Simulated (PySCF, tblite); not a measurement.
# C4H6N2: protonation

Aim: compute the protonation of C4H6N2 (`Cc1cc[nH]n1`).

Programs: tblite 0.8.0 and PySCF 2.14.0, with routines of our own; each step states its level. All values are computed. Atoms count from 0.

## 1. The starting structure

12 atoms, charge 0, multiplicity 1; geometry from: start built from the parent or by distance geometry.

## 2. Optimising the geometry with GFN2-xTB

What the job is given:

```
{"job": {"kind": "relax", "xc": "GFN2-xTB", "basis": "xTB"}, "charge": 0, "multiplicity": 1}
C      1.944500    -0.031500     0.132500
C      0.430700    -0.059700     0.098400
C     -0.375200     0.476100    -0.825900
C     -1.692700     0.190600    -0.422500
N     -1.633100    -0.528600     0.757800
N     -0.356900    -0.660300     1.031100
H      2.308600     0.058200     1.188200
H      2.381600    -0.922400    -0.321500
H      2.223300     0.897700    -0.370500
H     -0.138300     1.041400    -1.724000
H     -2.631900     0.431700    -0.887600
H     -2.458200    -0.894500     1.291800
```

Command:

```sh
$ OMP_NUM_THREADS=1 python redox_run.py task.json out
```

One launch serves the whole session: the jobs run in the order shown.

What it wrote:

```text
step      E/eV     max force
  0    -474.31758    3.926
  1    -474.64376    1.698
  2    -474.74053    1.092
  3    -474.79376    0.421
  4    -474.80696    0.320
  5    -474.81256    0.218
  6    -474.81741    0.187
  7    -474.82116    0.234
  8    -474.82436    0.183
  9    -474.82662    0.120
 10    -474.82775    0.118
 11    -474.82849    0.102
 12    -474.82916    0.084
 13    -474.82976    0.076
 14    -474.83025    0.064
 15    -474.83072    0.082
 16    -474.83128    0.080
 17    -474.83185    0.086
 18    -474.83228    0.064
 19    -474.83254    0.046
 20    -474.83270    0.039
 21    -474.83280    0.025
 22    -474.83285    0.019
 23    -474.83288    0.019
 24    -474.83290    0.016
 25    -474.83292    0.015
 26    -474.83294    0.012
 27    -474.83296    0.016
 28    -474.83297    0.017
 29    -474.83299    0.018
 30    -474.83303    0.028
 31    -474.83311    0.036
 32    -474.83322    0.036
 33    -474.83334    0.029
 34    -474.83344    0.033
 35    -474.83355    0.048
 36    -474.83371    0.059
 37    -474.83391    0.054
 38    -474.83410    0.037
 39    -474.83425    0.031
 40    -474.83440    0.041
 41    -474.83463    0.060
 42    -474.83499    0.067
 43    -474.83538    0.076
 44    -474.83427    0.185
 45    -474.83577    0.048
 46    -474.83595    0.045
 47    -474.83674    0.088
 48    -474.83716    0.071
 49    -474.83782    0.050
 50    -474.83833    0.044
 51    -474.83864    0.066
 52    -474.83895    0.050
 53    -474.83929    0.048
 54    -474.83952    0.041
 55    -474.83970    0.054
 56    -474.83989    0.040
 57    -474.84008    0.040
 58    -474.84022    0.044
 59    -474.84042    0.038
 60    -474.84063    0.031
 61    -474.84071    0.043
 62    -474.84078    0.018
 63    -474.84080    0.009
```

Along the way: (not every step is listed)

```
step  energy from step 0 (eV)  largest force (eV/Å)
   0                   0.0000                3.9259
   1                  -0.3262                1.6980
   2                  -0.4229                1.0915
   3                  -0.4762                0.4207
   4                  -0.4894                0.3204
   5                  -0.4950                0.2185
   6                  -0.4998                0.1870
   7                  -0.5036                0.2343
   8                  -0.5068                0.1831
  13                  -0.5122                0.0764
  18                  -0.5147                0.0638
  23                  -0.5153                0.0186
  28                  -0.5154                0.0166
  33                  -0.5158                0.0291
  38                  -0.5165                0.0369
  43                  -0.5178                0.0761
  48                  -0.5196                0.0713
  53                  -0.5217                0.0479
  58                  -0.5226                0.0442
  59                  -0.5228                0.0383
  60                  -0.5230                0.0307
  61                  -0.5231                0.0430
  62                  -0.5232                0.0182
  63                  -0.5232                0.0092
```

Close pairs (by a distance rule), those that changed most:

```
  bond  before (Å)  after (Å)  change (Å)
 C1–C2       1.338      1.410      +0.072
N4–H11       1.049      1.007      -0.042
 C1–N5       1.361      1.321      -0.039
 C2–C3       1.407      1.372      -0.035
 C3–N4       1.383      1.349      -0.034
 C0–H6       1.120      1.086      -0.034
 C0–C1       1.514      1.487      -0.028
 N4–N5       1.312      1.332      +0.020
```

The end geometry stands in the next job.

## 3. Infrared spectrum with GFN2-xTB

What the job is given:

```
{"job": {"kind": "ir", "xc": "GFN2-xTB", "basis": "xTB"}, "charge": 0, "multiplicity": 1}
C      1.898466    -0.004787     0.174654
C      0.413144    -0.043218     0.126256
C     -0.429977     0.398680    -0.914328
C     -1.703644     0.143751    -0.471538
N     -1.579055    -0.410927     0.751794
N     -0.305285    -0.528063     1.123257
H      2.238555    -0.385830     1.133138
H      2.319995    -0.615807    -0.622729
H      2.256625     1.015779     0.045258
H     -0.135801     0.837843    -1.845367
H     -2.660241     0.311015    -0.923822
H     -2.310385    -0.719810     1.371374
```

What it wrote:

```text
mode    cm-1     km/mol
  1      82.0      0.07
  2     264.7      6.44
  3     316.2      5.86
  4     533.3     30.65
  5     619.4     17.33
  6     652.6     28.68
  7     674.9      1.02
  8     791.5      7.29
  9     819.1      8.15
 10     890.4      0.81
 11     978.8      4.96
 12    1004.3     10.89
 13    1038.5     10.02
 14    1063.8     15.38
 15    1098.4     24.18
 16    1174.6     23.64
 17    1244.5     38.96
 18    1385.9     35.32
 19    1392.9      8.60
 20    1413.1      1.67
 21    1469.4     13.67
 22    1472.8      6.49
 23    1474.8      6.64
 24    1557.1     31.23
 25    3004.2     29.43
 26    3015.8     27.10
 27    3060.2     15.86
 28    3166.4     17.46
 29    3183.9     28.72
 30    3463.0     14.11
ZPE 253.048  H(298)-E 270.026  G(298)-E 177.688 kJ/mol  S 309.70 J/(mol K)
```

Hardware: 1 thread of Arm Neoverse V1, shared host.

The strongest bands and the atoms that carry them (share of the mass-weighted mode):

```
cm⁻¹  km/mol                                atoms
 533    30.6           N4 44 %, H11 29 %, C3 13 %
 653    28.7           N5 32 %, C1 28 %, H11 26 %
1244    39.0  N4 27 %, N5 19 %, H10 19 %, C3 11 %
1386    35.3   C1 28 %, C2 21 %, N5 19 %, C3 11 %
1557    31.2   C1 44 %, N5 17 %, C2 16 %, C3 14 %
3004    29.4                     H7 55 %, H8 36 %
3016    27.1                     H8 58 %, H7 38 %
3184    28.7                    H9 76 %, H10 15 %
```

## 4. Relaxing the molecule at PBE0-D3(BJ)/def2-SVP

The job, as its differences from that of step 3:

```diff
@@ -1,2 +1,2 @@
-{"job": {"kind": "ir", "xc": "GFN2-xTB", "basis": "xTB"}, "charge": 0, "multiplicity": 1}
+{"job": {"xc": "PBE0", "basis": "def2-SVP", "d3": "d3bj", "grid": 1, "kind": "geom"}, "charge": 0, "multiplicity": 1}
 C      1.898466    -0.004787     0.174654
```

What it wrote:

```text
step   0  E = -265.03182023  max force = 0.012719
step   1  E = -265.03297666  max force = 0.002664
step   2  E = -265.03298982  max force = 0.000284
optimisation converged
```

Run time: 12 s. Hardware: 1 thread of Arm Neoverse V1, shared host; peak memory 0.47 GiB.

The steps of the relaxation:

```
step  energy from step 0 (eV)  largest force component (eV/Å)
   0                   0.0000                          0.6540
   1                  -0.0315                          0.1370
   2                  -0.0318                          0.0146
```

Distances of close pairs at the start and the end, largest changes first:

```
  bond  before (Å)  after (Å)  change (Å)
C3–H10       1.071      1.088      +0.017
 C2–H9       1.071      1.088      +0.017
 C0–H7       1.089      1.101      +0.012
 C0–H6       1.086      1.098      +0.012
 C0–H8       1.089      1.101      +0.012
 C1–C2       1.410      1.419      +0.009
 C2–C3       1.372      1.380      +0.007
 C1–N5       1.321      1.328      +0.007
```

The final coordinates are the input of the step that follows.

```
                         at the end point                value
rotational constants (GHz, main isotopes)  8.994, 3.535, 2.579
                        dipole moment (D)                 1.97
```

## 5. Harmonic vibrations (C₄H₆N₂): PBE0-D3(BJ)/def2-SVP

What the job is given:

```
{"job": {"xc": "PBE0", "basis": "def2-SVP", "d3": "d3bj", "grid": 2, "kind": "hessian"}, "charge": 0, "multiplicity": 1}
C      1.899443     0.003530     0.185837
C      0.410752    -0.036201     0.121786
C     -0.438647     0.406873    -0.925528
C     -1.715806     0.136739    -0.478648
N     -1.571301    -0.422826     0.743838
N     -0.301619    -0.535912     1.125547
H      2.237711    -0.384898     1.155617
H      2.352560    -0.608239    -0.610179
H      2.280399     1.029952     0.068430
H     -0.153383     0.859081    -1.872525
H     -2.693375     0.298254    -0.928566
H     -2.303875    -0.742489     1.362614
```

What it wrote:

```text
coarse grid: 10192 points
cycle   1  E = -264.9612309467  dE =  1.008e+00  |g| = 3.817e-01  |ddm| = 3.819e+00
cycle   2  E = -264.9342733337  dE =  2.696e-02  |g| = 5.204e-01  |ddm| = 1.026e+00
cycle   3  E = -264.9994057235  dE = -6.513e-02  |g| = 1.003e-01  |ddm| = 5.974e-01
cycle   4  E = -265.0015826253  dE = -2.177e-03  |g| = 3.075e-02  |ddm| = 1.139e-01
cycle   5  E = -265.0017956080  dE = -2.130e-04  |g| = 8.460e-03  |ddm| = 3.240e-02
cycle   6  E = -265.0018075275  dE = -1.192e-05  |g| = 3.933e-03  |ddm| = 1.006e-02
cycle   7  E = -265.0018109368  dE = -3.409e-06  |g| = 9.799e-04  |ddm| = 4.606e-03
final grid: 99048 points
cycle   8  E = -265.0329932114  dE = -2.313e-05  |g| = 5.904e-03  |ddm| = 2.286e-02
cycle   9  E = -265.0329937640  dE = -5.526e-07  |g| = 5.882e-03  |ddm| = 1.202e-02
cycle  10  E = -265.0330024908  dE = -8.727e-06  |g| = 5.204e-04  |ddm| = 5.783e-03
cycle  11  E = -265.0330025378  dE = -4.701e-08  |g| = 2.284e-04  |ddm| = 6.713e-04
cycle  12  E = -265.0330025490  dE = -1.121e-08  |g| = 4.279e-05  |ddm| = 2.495e-04
cycle  13  E = -265.0330025494  dE = -3.372e-10  |g| = 2.296e-05  |ddm| = 6.244e-05
cycle  14  E = -265.0330025495  dE = -1.339e-10  |g| = 2.493e-06  |ddm| = 2.347e-05
cycle  15  E = -265.0330025495  dE = -1.023e-12  |g| = 1.852e-06  |ddm| = 4.231e-06
converged SCF energy = -265.0330025495

mode    cm-1
  1      90.9
  2     276.9
  3     348.6
  4     572.5
  5     661.3
  6     683.9
  7     708.6
  8     767.7
  9     875.2
 10     954.1
 11     976.0
 12    1017.6
 13    1049.3
 14    1067.2
 15    1128.9
 16    1256.2
 17    1308.5
 18    1389.5
 19    1433.9
 20    1453.7
 21    1474.8
 22    1512.7
 23    1531.8
 24    1621.4
 25    3059.0
 26    3140.1
 27    3180.3
 28    3274.8
 29    3293.0
 30    3697.1
ZPE 262.015  H(298)-E 278.514  G(298)-E 186.930 kJ/mol  S 307.17 J/(mol K)
```

Run time: 3 min. Hardware: 1 thread of Arm Neoverse V1, shared host; peak memory 1.6 GiB.

Zero-point energy 262.01 kJ/mol (xTB gave 253.05).

## 6. Single point (C4H6N2): wB97X-D3(BJ)/def2-TZVP

Geometry: PBE0-D3(BJ)/def2-SVP.

The job, as its differences from that of step 5:

```diff
@@ -1,2 +1,2 @@
-{"job": {"xc": "PBE0", "basis": "def2-SVP", "d3": "d3bj", "grid": 2, "kind": "hessian"}, "charge": 0, "multiplicity": 1}
+{"job": {"kind": "sp", "xc": "wB97X", "basis": "def2-TZVP", "d3": "d3bj", "grid": 2}, "charge": 0, "multiplicity": 1}
 C      1.899443     0.003530     0.185837
```

What it wrote:

```text
coarse grid: 10192 points
cycle   1  E = -265.7125572776  dE =  1.340e+00  |g| = 3.732e-01  |ddm| = 2.686e+00
cycle   2  E = -265.7292394048  dE = -1.668e-02  |g| = 3.329e-01  |ddm| = 5.558e-01
cycle   3  E = -265.7502960394  dE = -2.106e-02  |g| = 6.067e-02  |ddm| = 2.177e-01
cycle   4  E = -265.7511197900  dE = -8.238e-04  |g| = 1.742e-02  |ddm| = 9.210e-02
cycle   5  E = -265.7511973887  dE = -7.760e-05  |g| = 6.055e-03  |ddm| = 3.399e-02
cycle   6  E = -265.7512091651  dE = -1.178e-05  |g| = 1.679e-03  |ddm| = 1.442e-02
cycle   7  E = -265.7512105835  dE = -1.418e-06  |g| = 8.491e-04  |ddm| = 5.147e-03
final grid: 99048 points
cycle   8  E = -265.7308792620  dE = -4.483e-05  |g| = 2.770e-03  |ddm| = 4.610e-02
cycle   9  E = -265.7308804563  dE = -1.194e-06  |g| = 2.009e-03  |ddm| = 5.518e-03
cycle  10  E = -265.7308812287  dE = -7.723e-07  |g| = 4.474e-04  |ddm| = 1.344e-03
cycle  11  E = -265.7308812790  dE = -5.033e-08  |g| = 2.798e-04  |ddm| = 6.246e-04
cycle  12  E = -265.7308812992  dE = -2.024e-08  |g| = 4.856e-05  |ddm| = 2.324e-04
cycle  13  E = -265.7308813010  dE = -1.737e-09  |g| = 2.853e-05  |ddm| = 1.038e-04
converged SCF energy = -265.7308813010
```

Wall time 16 s (1 thread of Arm Neoverse V1, shared host); peak memory 0.72 GiB.

Orbitals, density, ELF and potential are computed afterwards from the orbital file.

Frontier orbitals at wB97X/def2-TZVP, with the share of their density that lies nearest to each atom:

```
orbital  energy (eV)                                    lies on
   HOMO        -9.37   C1 29 %; N4, N5 about 21 % each; C3 10 %
   LUMO         2.80  C3 25 %; N4, N5 about 18 % each; H10 12 %
```

ELF in a plane through or near 10 of the atoms.

Ten even steps from ' ' (0.00) to '@' (1.00):
```
                                                        
                                                        
                                                        
                          ::--..                        
                      ..==%%%%**..    ..--..            
          --##@@%%--  ..**@@@@%%--  ++@@@@%%++          
        ..%%@@@@@@%%    ++@@@@##==--%%@@@@@@##          
        ..##@@@@@@@@--  --**==++%%--++@@%%++::          
          --**@@@@%%**++==%%##++**----++--              
          ..--++..==##%%::::++..::##%%**..              
          ..--**==--####==**%%==++::--::%%%%%%**        
          ..::++**++----==%%--..%%++::##@@@@@@@@::      
            ..::--::    ::++::--++##++%%@@@@@@@@..      
                      ..++@@@@@@**::..::%%@@@@++        
                      ==@@@@@@@@%%..    ..==::          
                      --%%@@@@@@##                      
                        ::##%%**--                      
                                                        
                                                        
                                                        
```
The map spans 10.6 Å across and 9.3 Å up, centred on the molecule. Atoms in the plane (x, y in Å): C0 (-1.9, 0.1), C1 (-0.4, 0.1), C2 (0.5, -1.0), C3 (1.7, -0.5), N4 (1.6, 0.9), N5 (0.3, 1.3), H6 (-2.3, 1.2), H9 (0.2, -2.1), H10 (2.7, -0.9), H11 (2.3, 1.6).

On the surface of density 0.002 e/bohr³ the electrostatic potential runs from -1.72 V near N5 to 2.28 V near H11.

## 7. Relaxing the molecule with GFN2-xTB

This step treats C4H7N2+, `Cc1cc[nH+][nH]1`.

What the job is given:

```
{"job": {"kind": "relax", "xc": "GFN2-xTB", "basis": "xTB"}, "charge": 1, "multiplicity": 1}
C      1.915700    -0.002600     0.180600
C      0.400000    -0.027500     0.098800
C     -0.421200     0.399300    -0.922300
C     -1.718300     0.151400    -0.499200
N     -1.574500    -0.426700     0.755200
N     -0.312600    -0.537600     1.116800
H      2.238100    -0.379100     1.144600
H      2.364000    -0.599200    -0.605200
H      2.289400     1.023100     0.067200
H     -0.162700     0.856400    -1.867200
H     -2.700300     0.294300    -0.935400
H     -2.312300    -0.749200     1.362500
H      0.007500    -1.014900     2.006600
```

What it wrote:

```text
step      E/eV     max force
  0    -477.17569    3.111
  1    -477.35003    1.223
  2    -477.40353    0.804
  3    -477.44478    0.312
  4    -477.44870    0.115
  5    -477.44989    0.132
  6    -477.45078    0.104
  7    -477.45217    0.122
  8    -477.45317    0.083
  9    -477.45376    0.061
 10    -477.45407    0.059
 11    -477.45433    0.055
 12    -477.45462    0.052
 13    -477.45494    0.047
 14    -477.45525    0.063
 15    -477.45552    0.051
 16    -477.45570    0.032
 17    -477.45581    0.024
 18    -477.45587    0.028
 19    -477.45594    0.031
 20    -477.45600    0.022
 21    -477.45605    0.014
 22    -477.45606    0.012
 23    -477.45607    0.010
 24    -477.45608    0.009
```

Hardware: 1 thread of Arm Neoverse V1, shared host.

Along the way:

```
step  energy from step 0 (eV)  largest force (eV/Å)
   0                   0.0000                3.1112
   1                  -0.1743                1.2225
   2                  -0.2278                0.8040
   3                  -0.2691                0.3119
   4                  -0.2730                0.1149
   5                  -0.2742                0.1319
   6                  -0.2751                0.1036
   7                  -0.2765                0.1219
   8                  -0.2775                0.0827
   9                  -0.2781                0.0609
  10                  -0.2784                0.0592
  11                  -0.2786                0.0554
  12                  -0.2789                0.0521
  13                  -0.2793                0.0469
  14                  -0.2796                0.0628
  15                  -0.2798                0.0509
  16                  -0.2800                0.0324
  17                  -0.2801                0.0242
  18                  -0.2802                0.0285
  19                  -0.2803                0.0312
  20                  -0.2803                0.0217
  21                  -0.2804                0.0137
  22                  -0.2804                0.0117
  23                  -0.2804                0.0100
  24                  -0.2804                0.0092
```

Close pairs (by a distance rule), those that changed most:

```
  bond  before (Å)  after (Å)  change (Å)
 C3–N4       1.389      1.336      -0.053
N5–H12       1.059      1.013      -0.047
 C0–C1       1.518      1.472      -0.046
 N4–N5       1.317      1.344      +0.027
 C1–C2       1.378      1.398      +0.019
C3–H10       1.084      1.073      -0.011
 C2–H9       1.081      1.070      -0.011
 C0–H8       1.098      1.089      -0.008
```

The next job starts from the end point, and lists it.

## 8. Vibrational analysis with GFN2-xTB

What the job is given:

```
{"job": {"kind": "ir", "xc": "GFN2-xTB", "basis": "xTB"}, "charge": 1, "multiplicity": 1}
C      1.913964    -0.000112     0.180342
C      0.444248    -0.042146     0.113699
C     -0.422491     0.393780    -0.892165
C     -1.703295     0.124114    -0.454125
N     -1.619041    -0.444935     0.751701
N     -0.322030    -0.544036     1.091617
H      2.283679    -0.377963     1.129421
H      2.344168    -0.592053    -0.627392
H      2.264794     1.022007     0.042469
H     -0.141118     0.848510    -1.819429
H     -2.644634     0.308427    -0.933995
H     -2.369317    -0.763970     1.350586
H     -0.016149    -0.943985     1.970087
```

What it wrote:

```text
mode    cm-1     km/mol
  1      51.1      3.12
  2     255.3      3.58
  3     323.4      1.66
  4     507.5     14.32
  5     582.8      2.32
  6     597.3    138.65
  7     623.6     75.20
  8     662.1      1.64
  9     838.4     37.39
 10     862.3      0.85
 11     863.5      2.39
 12     973.7     20.58
 13     988.8      3.46
 14    1011.0     20.79
 15    1056.6     19.31
 16    1086.6     52.23
 17    1141.9      8.00
 18    1191.9     30.02
 19    1256.6     31.55
 20    1350.4     48.85
 21    1388.9     85.47
 22    1421.4     18.67
 23    1424.3      5.68
 24    1438.7     28.87
 25    1501.9      7.72
 26    1536.2    109.93
 27    3015.3      2.10
 28    3034.7      4.47
 29    3064.5      1.84
 30    3170.9     19.29
 31    3202.0     14.96
 32    3395.2     72.76
 33    3407.7    197.80
ZPE 282.476  H(298)-E 300.242  G(298)-E 206.491 kJ/mol  S 314.44 J/(mol K)
```

The strongest bands and the atoms that carry them (share of the mass-weighted mode):

```
cm⁻¹  km/mol                                 atoms
 597   138.7  H12 33 %, N5 18 %, C1 17 %, H11 14 %
 624    75.2            H12 32 %, C1 25 %, C2 18 %
1087    52.2  H12 24 %, H9 18 %, H10 15 %, N5 13 %
1350    48.9    C1 28 %, N5 18 %, C3 15 %, C2 13 %
1389    85.5    H7 35 %, H8 34 %, C0 15 %, H6 12 %
1536   109.9             C1 51 %, N5 18 %, C2 16 %
3395    72.8                    H12 83 %, H11 11 %
3408   197.8                    H11 83 %, H12 10 %
```

## 9. Relaxing the molecule at PBE0-D3(BJ)/def2-SVP

This step treats C₄H₇N₂+, `Cc1cc[nH+][nH]1`.

The job, as its differences from that of step 8:

```diff
@@ -1,2 +1,2 @@
-{"job": {"kind": "ir", "xc": "GFN2-xTB", "basis": "xTB"}, "charge": 1, "multiplicity": 1}
+{"job": {"xc": "PBE0", "basis": "def2-SVP", "d3": "d3bj", "grid": 1, "kind": "geom"}, "charge": 1, "multiplicity": 1}
 C      1.913964    -0.000112     0.180342
```

What it wrote:

```text
step   0  E = -265.39914239  max force = 0.012154
step   1  E = -265.40016116  max force = 0.003119
step   2  E = -265.40017870  max force = 0.000260
step   3  E = -265.40017908  max force = 0.000075
optimisation converged
```

Run time: 18 s. Hardware: 1 thread of Arm Neoverse V1, shared host; peak memory 0.51 GiB.

Relaxation path:

```
step  energy from step 0 (eV)  largest force component (eV/Å)
   0                   0.0000                          0.6250
   1                  -0.0277                          0.1604
   2                  -0.0282                          0.0134
   3                  -0.0282                          0.0039
```

Distances of close pairs at the start and the end, largest changes first:

```
  bond  before (Å)  after (Å)  change (Å)
 C2–H9       1.070      1.087      +0.017
C3–H10       1.073      1.089      +0.016
 C0–H6       1.086      1.098      +0.011
 C0–H7       1.090      1.100      +0.010
 C0–H8       1.089      1.100      +0.010
 C0–C1       1.472      1.481      +0.009
 N4–N5       1.344      1.337      -0.007
 C2–C3       1.380      1.386      +0.006
```

The next job starts from the end point, and lists it.

```
                         at the end point                value
rotational constants (GHz, main isotopes)  8.658, 3.443, 2.502
```

(Continued in part 2 of 4.)
